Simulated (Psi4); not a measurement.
# H3PO (SMILES O=[PH3]) at 6 levels

Wanted: a comparison of 6 runs (PBE/def2-SVP, USCS-MP2/6-311+G*, SCS(N)-MP2/3-21G, CCD/cc-pVDZ-DK, MP3/DZVP) of H3PO. 

The results are computed with Psi4 1.11.

## 1. Starting point

H3PO: 5 atoms, total charge 0, spin state singlet. As SMILES, `O=[PH3]`. Geometry: relaxed at GFN2-xTB.

Bond lengths: O1–P2 1.453 Å, P2–H3 1.388 Å, P2–H4 1.387 Å, P2–H5 1.387 Å. Angles: O1–P2–H3 115.2°, O1–P2–H4 115.3°, O1–P2–H5 115.2°, H3–P2–H4 103.2°, H3–P2–H5 103.0°, H4–P2–H5 103.2°.

## 2. Energy and gradient at PBE/def2-SVP (run 1)

input.json

```json
{
 "schema_name": "qcschema_input",
 "schema_version": 1,
 "molecule": {
  "schema_name": "qcschema_molecule",
  "schema_version": 2,
  "symbols": ["O", "P", "H", "H", "H"],
  "geometry": [-2.61152592, -0.62034039, 1.00712954, -0.11056788, -0.02768449, 0.04257553, 1.52512237, 1.0674307, 1.77520872, 1.25413564, -2.075524, -0.85961752, -0.05716422, 1.65611818, -1.96529627],
  "molecular_charge": 0,
  "molecular_multiplicity": 1,
  "fix_symmetry": "c1",
  "fix_com": true,
  "fix_orientation": true
 },
 "driver": "gradient",
 "model": {
  "method": "pbe",
  "basis": "def2-SVP"
 },
 "keywords": {
  "reference": "rks",
  "puream": true,
  "e_convergence": 1e-09,
  "d_convergence": 1e-08,
  "scf_type": "pk",
  "dft_radial_points": 99,
  "dft_spherical_points": 590
 }
}
```

Started as:

```
$ psi4 --qcschema input.json -n 1 --memory 1600MB
```

stdout:

```text
[...]
  Running in c1 symmetry.
[...]
  Nuclear repulsion =   66.903001442541282
[...]
  Multiplicity = 1
[...]
  Nalpha       = 13
  Nbeta        = 13
[...]
    Number of basis functions: 47
[...]
   @RKS iter   1:  -417.70394880621291    1.92624e-01   1.59982e-02 DIIS/ADIIS
[...]
   @RKS iter  11:  -417.93747148823775   -1.53477e-12   1.52295e-09 DIIS
[...]
    Orbital Energies [Eh]
    ---------------------
    Doubly Occupied:
       1A    -76.361950     2A    -18.700385     3A     -6.372793
       4A     -4.593449     5A     -4.593422     6A     -4.593420
       7A     -0.877125     8A     -0.586428     9A     -0.404291
      10A     -0.403948    11A     -0.322639    12A     -0.233894
      13A     -0.233848
[...]
  @RKS Final Energy:  -417.93747148823775
   => Energetics <=
    Nuclear Repulsion Energy =             66.9030014425412816
    One-Electron Energy =                -709.8575922884765532
    Two-Electron Energy =                 257.8062697700523245
    DFT Exchange-Correlation Energy =     -32.7891504123547577
    Empirical Dispersion Energy =           0.0000000000000000
    VV10 Nonlocal Energy =                  0.0000000000000000
    Total Energy =                       -417.9374714882377475
[...]
  -Total Gradient:
     Atom            X                  Y                   Z
    ------   -----------------  -----------------  -----------------
       1        0.068154884054     0.016235286297    -0.026285174987
       2       -0.020124692031    -0.005080775417     0.007489217116
       3       -0.021040269127    -0.010597054235    -0.011268934134
       4       -0.018971926368     0.015161144089     0.010365138446
       5       -0.008019816498    -0.015718990025     0.019700271997
[...]
```

The result, in JSON:

```text
{
 "driver": "gradient",
 "model": {
  "method": "pbe",
  "basis": "def2-SVP"
 },
 "success": true,
 "return_result": [0.06815488405411813, 0.016235286296940696, -0.026285174986730775, -0.02012469203093953, -0.005080775417191416, 0.007489217116278826, -0.02104026912711597, -0.010597054234990105, -0.011268934133571218, -0.01897192636755851, 0.015161144089400336, 0.010365138446255293, -0.008019816498144948, -0.015718990024759502, 0.019700271996647784],
 "properties": {
  "calcinfo_nbasis": 47,
  "calcinfo_nmo": 47,
  "calcinfo_nalpha": 13,
  "calcinfo_nbeta": 13,
  "calcinfo_natom": 5,
  "nuclear_repulsion_energy": 66.90300144254128,
  "return_energy": -417.93747148823775,
  "return_gradient": [0.06815488405411813, 0.016235286296940696, -0.026285174986730775, -0.02012469203093953, -0.005080775417191416, 0.007489217116278826, -0.02104026912711597, -0.010597054234990105, -0.011268934133571218, -0.01897192636755851, 0.015161144089400336, 0.010365138446255293, -0.008019816498144948, -0.015718990024759502, 0.019700271996647784],
  "scf_one_electron_energy": -709.8575922884766,
  "scf_two_electron_energy": 257.8062697700523,
  "scf_xc_energy": -32.78915041235476,
  "scf_dipole_moment": [1.188486060893819, 0.28051837801079316, -0.4585706843998647],
  "scf_total_energy": -417.93747148823775,
  "scf_total_gradient": [0.06815488405411813, 0.016235286296940696, -0.026285174986730775, -0.02012469203093953, -0.005080775417191416, 0.007489217116278826, -0.02104026912711597, -0.010597054234990105, -0.011268934133571218, -0.01897192636755851, 0.015161144089400336, 0.010365138446255293, -0.008019816498144948, -0.015718990024759502, 0.019700271996647784],
  "scf_iterations": 11
 }
}
```

It took 9.3 s on 1 thread of AMD EPYC 7B13 (Zen 3), shared host; peak memory 0.58 GiB.

## 3. The energy at USCS-MP2/6-311+G(d) (run 2)

h3op.in

```
memory 1600 MB

molecule mol {
  O     -1.381960    -0.328270     0.532950
  P     -0.058510    -0.014650     0.022530
  H      0.807060     0.564860     0.939400
  H      0.663660    -1.098320    -0.454890
  H     -0.030250     0.876380    -1.039990
  no_reorient
  no_com
}

set reference uhf
set scf_type pk
set freeze_core true
set mp2_type df

E = energy("scs-mp2/6-311+G*")
```

Started as:

```
$ psi4 h3op.in h3op.out -n 1
```

h3op.out:

```text
[...]
  Running in c1 symmetry.
[...]
  Nuclear repulsion =   66.903001425581039
[...]
  Multiplicity = 1
[...]
  Nalpha       = 13
  Nbeta        = 13
[...]
    Number of basis functions: 61
[...]
   @UHF iter   1:  -417.19316346458430   -1.32762e-01   9.72219e-03 DIIS/ADIIS
[...]
   @UHF iter  10:  -417.34987145001810   -3.04112e-11   9.41966e-09 DIIS
[...]
   @S^2 Observed:               -4.973799150E-14
[...]
  @UHF Final Energy:  -417.34987145001810
   => Energetics <=
    Nuclear Repulsion Energy =             66.9030014255810386
    One-Electron Energy =                -709.6904730620435657
    Two-Electron Energy =                 225.4376001864444561
    Total Energy =                       -417.3498714500180995
  UHF NO Occupations:
  HONO-2 :   11  A 2.0000000
  HONO-1 :   12  A 2.0000000
[...]
 Multipole Moments:
 ------------------------------------------------------------------------------------
     Multipole            Electronic (a.u.)      Nuclear  (a.u.)        Total (a.u.)
 ------------------------------------------------------------------------------------
 L = 1.  Multiply by 2.5417464519 to convert [e a0] to [Debye]
 Dipole X            :         21.4801245          -19.8286317            1.6514928
 Dipole Y            :          5.1198253           -4.7299656            0.3898597
 Dipole Z            :         -8.2830431            7.6459642           -0.6370789
 Magnitude           :                                                    1.8125365
[...]
	SCS-MP2 Total Energy (a.u.)        :  -417.65587962552422
	SOS-MP2 Total Energy (a.u.)        :  -417.63037294418803
	SCSN-MP2 Total Energy (a.u.)       :  -417.48454672747300
[...]
	SOS-PI-MP2 Total Energy (a.u.)     :  -417.67712319321635
[...]
	MP2 Total Energy (a.u.)            :  -417.66014273916818
[...]
```

Wall time 2.9 s (1 thread of AMD EPYC 7B13 (Zen 3), shared host); peak memory 0.24 GiB.

Runs 3 to 5 aren't shown in full; the table further down has their settings and results.

## 4. The energy at MP3/DZVP (run 6)

input.dat

```
memory 1.6 GB

molecule {
  O     -1.381960    -0.328270     0.532950
  P     -0.058510    -0.014650     0.022530
  H      0.807060     0.564860     0.939400
  H      0.663660    -1.098320    -0.454890
  H     -0.030250     0.876380    -1.039990
  units angstrom
  symmetry c1
}

set globals {
  basis       DZVP
  scf_type    pk
  freeze_core true
  mp_type     conv
}

energy("mp3")
print_variables()
```

Started as:

```
$ psi4 -n 1 input.dat output.dat
```

output.dat:

```text
[...]
  Running in c1 symmetry.
[...]
  Nuclear repulsion =   66.903001425581039
[...]
  Multiplicity = 1
[...]
  Nalpha       = 13
  Nbeta        = 13
[...]
    Number of basis functions: 38
[...]
   @RHF iter   1:  -417.11727288286465   -1.50056e-01   1.45753e-02 DIIS/ADIIS
[...]
   @RHF iter  10:  -417.27286598536432   -1.70530e-12   5.29690e-09 DIIS
[...]
  @RHF Final Energy:  -417.27286598536432
   => Energetics <=
    Nuclear Repulsion Energy =             66.9030014255810386
    One-Electron Energy =                -709.4727065510314787
    Two-Electron Energy =                 225.2968391400861492
    Total Energy =                       -417.2728659853643194
[...]
 Multipole Moments:
 ------------------------------------------------------------------------------------
     Multipole            Electronic (a.u.)      Nuclear  (a.u.)        Total (a.u.)
 ------------------------------------------------------------------------------------
 L = 1.  Multiply by 2.5417464519 to convert [e a0] to [Debye]
 Dipole X            :         -0.6218995            2.2501042            1.6282048
 Dipole Y            :         -0.1524553            0.5367392            0.3842839
 Dipole Z            :          0.2394890           -0.8676454           -0.6281564
 Magnitude           :                                                    1.7869822
[...]
	SCS-MP2 Total Energy (a.u.)        :  -417.54972972861248
	SOS-MP2 Total Energy (a.u.)        :  -417.54734117706658
[...]
	SOS-PI-MP2 Total Energy (a.u.)     :  -417.56845465335135
[...]
	MP2 Total Energy (a.u.)            :  -417.55450683170409
[...]
	SCS-MP3 Total Energy (a.u.)        :  -417.55159202324967
[...]
	MP3 Total Energy (a.u.)            :  -417.56195601025280
[...]
```

It took 2.2 s on 1 thread of AMD EPYC 7B13 (Zen 3), shared host; peak memory 0.19 GiB.

## 5. All runs side by side

| run | level | task | frozen core orbitals | symmetry | energy (Eh) | HOMO energy (eV) | LUMO energy (eV) | HOMO–LUMO gap (eV) | wall time |
| --- | --- | --- | --- | --- | --- | --- | --- | --- | --- |
| 1 | PBE/def2-SVP | gradient | 0 | c1 | -417.937471 | -6.36 | 0.18 | 6.55 | 9.3 s |
| 2 | USCS-MP2/6-311+G* | energy | 6 | auto | -417.655880 | -12.14 | 1.19 | 13.33 | 2.9 s |
| 3 | SCS(N)-MP2/3-21G (density fitting) | energy | 6 | auto | -415.142944 | -11.13 | 5.22 | 16.35 | 2.1 s |
| 4 | CCD/cc-pVDZ-DK (DKH2, density fitting, density fitting for correlation) | energy | 0 | auto | -418.529718 | -11.78 | 4.19 | 15.97 | 3.9 s |
| 5 | CCD/cc-pVDZ-DK (density fitting, density fitting for correlation) | energy | 0 | auto | -417.480220 | -11.79 | 4.20 | 15.99 | 3.9 s |
| 6 | MP3/DZVP | energy | 6 | c1 | -417.561956 | -12.12 | 3.90 | 16.03 | 2.2 s |

## 6. Outcome

| quantity | value |
| --- | --- |
| run 6: total energy | -417.56196 Eh |
| run 6: HOMO energy (Hartree–Fock orbitals) | -12.12 eV |
| run 6: LUMO energy (Hartree–Fock orbitals) | 3.90 eV |
| run 6: HOMO–LUMO gap (Hartree–Fock orbitals) | 16.03 eV |
| run 6: correlation energy (6 core orbitals frozen) | -289.1 mEh |

**Reading.** Some runs of one species differ in core potentials or relativity; totals across that change don't compare. In run 5 relativity is left out where basis or elements ask for it. All runs together took 24 s, the longest 9.3 s.
